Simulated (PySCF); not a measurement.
Gas-phase reaction: 2 (CH3)3N ⇌ 2 CH2NH + C4H8 (1-butene) + 2 H2

Method: PySCF energies plus ideal-gas RRHO corrections (1 bar). † marks an energy on the PBE0/def2-TZVP geometry and frequencies; other levels use their own. MP2 freezes the core. 6-31G* has spherical d functions here. All species are closed-shell singlets. CH2NH: computed as isolated molecules; such fragments, hydroxides, amides, oligomers or adducts are transient or little studied in the gas. MP2 isn't extrapolated to the basis-set limit.

ωB97M-V/def2-TZVP† gives ΔH°(298 K) = 245 kJ.

Q: What do MP2/def2-SVP†, PBE0/def2-TZVP, HF/6-31G* give?

A: MP2/def2-SVP†: 267 kJ; PBE0/def2-TZVP: 271 kJ; HF/6-31G*: 253 kJ. For scale, ΔH°(298 K) is 245 kJ at this level, 269 kJ at ωB97X-V/def2-TZVP†, and runs from 152 to 475 kJ over the 19 levels computed.
